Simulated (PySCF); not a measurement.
Molecule: 5-methyl-isothiazole (SMILES Cc1ccns1).

Numbering as in the mapped SMILES `[CH3:1][c:2]1[cH:3][cH:4][n:5][s:6]1`; H(Xn) means a hydrogen on atom n.

Geometry PBE0-D3(BJ)/def2-SVP throughout; GIAO in PySCF, gas phase, one conformer, non-relativistic; equivalent atoms averaged; functional PBE0.

For orientation, STO-3G gives these shifts δ (against TMS, NH3, CS2 at the same level): C2 141.1, C4 122.8, C3 105.0, C1 21.5, N5 283.9, S6 229.9, H(C4) 8.12, H(C3) 6.25, H(C1) 2.04 ppm.

A run gave: C2 179.3, C4 165.8, C3 130.5, C1 15.0, N5 349.6, S6 435.9, H(C4) 8.38, H(C3) 6.97, H(C1) 2.64 ppm (shifts δ (against TMS, NH3, CS2 at the same level)).

**Question.** Which basis set was used in that run?
A. def2-SVP
B. pcSseg-2
C. pcSseg-0
D. def2-TZVP

**Answer.** B. S6 tells them apart best: pcSseg-2 gives 435.9, def2-TZVP gives 449.4, def2-SVP gives 387.8, pcSseg-0 gives 395.0 ppm.

Timing: 5 timed runs behind this (inputs of 11 atoms) took 2.8 to 36 s of wall time each (median 8.6 s), on one thread of Arm Neoverse N1 (where recorded). Some hosts were shared with other jobs, which can slow a run.
